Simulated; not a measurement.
The gradient vanishes at this geometry of [ethane]+.

```xyz
8

C     -0.7119     0.1280    -0.1220
C      0.7235    -0.0719    -0.0964
H     -1.2967    -0.6357    -0.6750
H     -1.0520     1.1822    -0.1889
H     -1.2107    -0.0797     0.9100
H      1.3408     0.8490    -0.1465
H      1.0965    -0.9691    -0.6324
H      1.1104    -0.4027     0.9513
```
Charge +1, spin multiplicity 2.

Q: Is this stationary point a minimum or a saddle point for PBE/def2-TZVP, unrestricted? Give the evidence from the Hessian.

A: Saddle of order 3, 749i, 371i, 305i cm⁻¹. Modes (cm⁻¹): 749i, 371i, 305i, 632, 901, 918, 986, 1129, 1215, 1267, 1326, 1436, 2336, 2473, 2874, 2906, 2928, 2971. The lowest imaginary mode moves mainly H5, H8, H3, H7, H6. Stepping along it and relaxing lowers the energy by 7.17 kJ/mol: the bonds are kept (that point against this one: sorted bond angles differing by up to 16°; smallest H–C–C–H torsions 0/94/133° against 0/108°), and the point group is then C2v (first-order saddle, 110i cm⁻¹). Further pushes lead 0.37 kJ/mol lower still, to a minimum (same bonds; C2). Another start of this set ends 4.46 kJ/mol lower than the final point (same bonds; that end against this one: sorted bond angles differing by up to 9°; smallest H–C–C–H torsions 47/87° against 21/36/64/102°; C2h). At the final point <S²> = 0.75.
